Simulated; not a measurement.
in.yaml

```yaml
crystal:
  periodic: [false, false, false]
  atoms:
    - {symbol: B, position_ang: [0.000760, 0.008137, 0.677817]}
    - {symbol: O, position_ang: [-0.000073, -0.008005, -0.614511]}
    - {symbol: H, position_ang: [0.047891, 1.101576, 1.227204]}
    - {symbol: H, position_ang: [-0.054886, -1.061781, 1.257007]}
basis:
  gaussian: {orbitals: cc-pVDZ}
magnetization: {spin_polarized: false, initial_magnetization: 1}
hamiltonian: {pseudopotentials: {relativity: none}}
correlation: {method: mp2, electrons: all}
```

```sh
$ dft run in.yaml --threads 1 --pin off --events-out ev --progress --plain --max-ram 2393MiB
```

Log:

```
344 factors; integrals over basis functions are off by at most 8.0e-4 eV
mean field evaluation 1: about -2735.3527 eV, gradient 3.4e1 eV
mean field evaluation 2: about -2735.3543 eV, gradient 3.4e1 eV
mean field evaluation 4: about -2739.5348 eV, gradient 6.5e0 eV
mean field evaluation 8: about -2740.2344 eV, gradient 4.9e-1 eV
mean field evaluation 16: about -2740.1115 eV, gradient 1.3e0 eV
mean field -2740.23927932 eV, -100.7019361140 hartree, gradient 1.7e-6 eV, S^2 0.750000; 4 other end points of the search recorded, 0 dependent functions left out
mean field evaluation 32: about -2737.6453 eV, gradient 2.4e1 eV
reference -2740.23927932 eV, -100.7019361140 hartree; 8, 7 occupied and 30, 31 virtual orbitals, 344 factors
second order -6.44750561 eV of doubles, -0.09705050 eV of singles
Total energy: -2746.78383543 eV, -100.9424441151 hartree
```

Ran on 1 thread of Intel Xeon, shared host: 0.33 s wall, 0.08 GiB peak host memory.
